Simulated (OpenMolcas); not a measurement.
**CH5BO (SMILES CBO), step by step**

Wanted: the energy (singlet CH5BO, HF/ANO-XS-VDZP), then the excited states (singlet CH5BO, CASSCF(6,6)/ANO-XS-VDZP), then a structure relaxation (singlet CH5BO, CASSCF(6,6)/ANO-XS-VDZP), then the excited states (doublet CH5BO+, MC-PDFT[ftLSDA](5,6)/ANO-XS-VDZP), then energy and forces (singlet CH5BO, CASPT2[IPEA 0](6,6)/ANO-XS-VDZP), then a single-point energy (singlet CH5BO, SC-NEVPT2(6,6)/ANO-XS-VDZP), then the vertical excitations (singlet CH5BO, RASSCF(6,8)/ANO-XS-VDZP) of CH5BO. 

Program for the calculation: OpenMolcas 26.06.

## (1) Starting point

The species is CH5BO (8 atoms), meant as a singlet with charge 0. As SMILES, `CBO`. The shape is that of a PBE0-D4/def2-TZVP optimisation. This is one conformer, not always the lowest.

Bond lengths: C1–B2 1.559 Å, B2–O3 1.357 Å, C1–H4 1.092 Å, C1–H5 1.096 Å, C1–H6 1.096 Å, B2–H7 1.207 Å, O3–H8 0.960 Å. Angles: C1–B2–O3 119.4°, C1–B2–H7 121.8°, O3–B2–H7 118.7°, B2–C1–H4 113.4°, B2–C1–H5 110.2°, B2–C1–H6 110.2°, B2–O3–H8 113.1°, H4–C1–H5 108.7°, H4–C1–H6 108.7°, H5–C1–H6 105.3°.

## (2) The energy at HF/ANO-XS-VDZP (DKH2, RICD fitting) (run 1)

step1.input reads:

```
&GATEWAY
  XBAS
  C.ANO-XS-VDZP
  B.ANO-XS-VDZP
  O.ANO-XS-VDZP
  H.ANO-XS-VDZP
  End of Basis
  ZMAT
  C1
  B2 1 1.558562
  O3 2 1.356574 1 119.43681
  H4 1 1.091635 2 113.37734 3 -0.00769
  H5 1 1.095844 4 108.73921 2 122.90234
  H6 1 1.095819 4 108.74515 5 114.19952
  H7 2 1.206787 3 118.74675 1 -179.96278
  H8 3 0.95985 2 113.1011 7 0.00152
  End of ZMAT
  RICD
  Finite

&SEWARD
  Relativistic = R02E00

&SCF
  PrOrbitals = 1 1
```

Launch:

```sh
export MOLCAS_MEM=1860
pymolcas step1.input > step1.log
```

What it wrote (excerpt; [...] marks lines left out):

```text
--- Start Module: gateway ---
[...]
--- Stop Module: gateway /rc=_RC_ALL_IS_WELL_ ---
--- Start Module: seward ---
[...]
      Basis functions           67
--- Stop Module: seward /rc=_RC_ALL_IS_WELL_ ---
--- Start Module: scf ---
[...]
       Convergence after  11 Iterations
[...]
::    Total SCF energy                               -140.4521609309
[...]
      Total spin, S                                     0.0000000000
[...]
      Total electronic charge=   24.000000
      Total            charge=   -0.000000
[...]
      Dipole Moment (debye):
      Origin of the operator (angstrom)=    0.4281    0.0000    1.2935
                   X= -5.8589E-01               Y=  3.8738E-04               Z=  1.1278E+00           Total=  1.2709E+00
      Quadrupole Moment (debye*angstrom):
[...]
--- Stop Module: scf /rc=_RC_ALL_IS_WELL_ ---
[...]
```

It took 3.3 s on 1 thread of Intel Xeon Platinum 8259CL at 2.50GHz (Skylake/Cascade Lake), shared host; peak memory 0.085 GiB.

## (3) The excited states at CASSCF(6,6)/ANO-XS-VDZP (DKH2, RICD fitting, 3 states averaged) (run 2)

step2.inp reads:

```
* CH5BO CASSCF

&GATEWAY
 XBAS
 C.ANO-XS-VDZP
 B.ANO-XS-VDZP
 O.ANO-XS-VDZP
 H.ANO-XS-VDZP
 End of Basis
 ZMAT
 C1
 B2 1 1.558562
 O3 2 1.356574 1 119.43681
 H4 1 1.091635 2 113.37734 3 -0.00769
 H5 1 1.095844 4 108.73921 2 122.90234
 H6 1 1.095819 4 108.74515 5 114.19952
 H7 2 1.206787 3 118.74675 1 -179.96278
 H8 3 0.95985 2 113.1011 7 0.00152
 End of ZMAT
 RICD
 Finite

&SEWARD
 Relativistic
 R02E00

&RASSCF
 FileOrb
 $CurrDir/step1.ScfOrb
 Spin
 1
 Nactel
 6 0 0
 Inactive
 9
 Ras2
 6
 CIRoot
 3 3 1
 OrbListing
 Few
```

Launch:

```sh
export MOLCAS_MEM=1860
pymolcas step2.inp > step2.log
```

What it wrote (excerpt; [...] marks lines left out):

```text
--- Start Module: gateway ---
[...]
      Basis functions           67
[...]
      Number of active orbitals                  6
[...]
      Spin quantum number                      0.0
[...]
      Active orbitals                            6
[...]
      Number of CSFs                           175
[...]
      Number of root(s) required                 3
[...]
      Convergence after 31 iterations
[...]
      Natural orbitals and occupation numbers for root  1
      sym 1:   1.997910   1.982354   1.985674   0.018280   0.000662   0.015120
      Natural orbitals and occupation numbers for root  2
      sym 1:   1.965395   1.987340   1.011436   1.011947   0.000725   0.023158
      Natural orbitals and occupation numbers for root  3
      sym 1:   1.967681   1.634608   1.337519   0.366003   0.679454   0.014736
      ************************************************************************************************************************
      *                                                    Final results                                                     *
[...]
::    RASSCF root number  1 Total energy:   -140.46972816
::    RASSCF root number  2 Total energy:   -140.18220360
::    RASSCF root number  3 Total energy:   -140.11285618
[...]
```

Run time: 8.1 s. Hardware: 1 thread of Intel Xeon Platinum 8259CL at 2.50GHz (Skylake/Cascade Lake), shared host; peak memory 0.085 GiB.

The roots found:

| excited state | energy (eV) |
| --- | --- |
| 1 | 7.824 |
| 2 | 9.711 |

[end of part 1 of 3]
